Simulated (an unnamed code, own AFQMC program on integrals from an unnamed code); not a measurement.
# Atomization energy of CH4AlBrS, singlet

```
atom    x (Å)    y (Å)    z (Å)
   C  -0.0583   1.1642  -0.1824
  Al  -0.3975  -0.7464  -0.1043
   S   0.9844  -2.2318   0.7006
  Br  -2.3441  -1.6038  -0.8699
   H  -0.2015   1.5372  -1.2097
   H  -0.7775   1.7029   0.4568
   H   0.9574   1.4348   0.1443
   H   1.9293  -1.3142   1.0089
```

Atoms in their ground-state spins without spin–orbit coupling (mostly on UHF) minus the molecule (RHF), without zero-point energy. The geometry is a stationary point, not shown to be a minimum.

Basis def2-TZVP. Only valence electrons are correlated. AFQMC by an in-house program on the Cholesky factors that the unnamed code writes for its CCSD(T) run. ph-AFQMC/CISD is guided by a CISD state made of CCSD amplitudes; releasing the constraint for a short imaginary time cuts its bias at the price of noise, slowly where states lie close. Uncertainties: one standard error, sampling alone. No spin–orbit coupling. The errors of all members are added in quadrature.

No full CI on the walks' own integrals is used here. The released AFQMC energy serves as the reference, which it does only where one determinant dominates, the energy is flat over the last release times and near the phaseless one (40 meV or 2 meV an electron, half that with transition metals). On small molecules, where full CI could be run and the noise was under 10 meV, such values lay within 10 meV of it in 19 cases of 20, a flattering rate, since the rule was set on those same cases; what remains of the bias isn't in the error bar. Each member takes its own surest rung, up to full CI.

Errors are counted within def2-TZVP, not against nature.

Cautions: inner d shell frozen; no relativity below Rb; no spin-orbit coupling; CH₄AlBrS (singlet): the released value is read at 0.90 1/Eh with a noise of 25 meV, more than in the cases checked (meV from the phaseless value at times in 1/Eh: 2 ± 13 at 0.21, -3 ± 13 at 0.42, -17 ± 15 at 0.63, -11 ± 25 at 0.90); other spins of the molecule weren't checked.

Reference (AFQMC with the constraint released): 26.576 ± 0.025 eV.

```json
{"level": "HF", "atomization energy (eV)": "20.847", "error against released AFQMC (eV)": "-5.729 ± 0.025"}
{"level": "MP2", "atomization energy (eV)": "26.942", "error against released AFQMC (eV)": "0.367 ± 0.025"}
{"level": "CCSD", "atomization energy (eV)": "26.214", "error against released AFQMC (eV)": "-0.361 ± 0.025"}
{"level": "CCSD(T)", "atomization energy (eV)": "26.585", "error against released AFQMC (eV)": "0.010 ± 0.025"}
{"level": "ph-AFQMC/CISD", "atomization energy (eV)": "26.592 ± 0.016", "error against released AFQMC (eV)": "0.016 ± 0.030"}
```

Correlation beyond CCSD(T) changes it by less than twice the noise. The perturbative (T) step is worth +0.371 eV.

Released energies are given only where the last usable release times agree within the noise; a slower fall can still hide under it.

Timing (inputs of 8 atoms), on AMD EPYC 7R13 (Zen 3): CCSD(T)/def2-TZVP in the unnamed code, 2.9 s on one NVIDIA H100 GPU, with one thread. The hosts and some GPUs were shared, so the times are rough. The unnamed code was a development build.
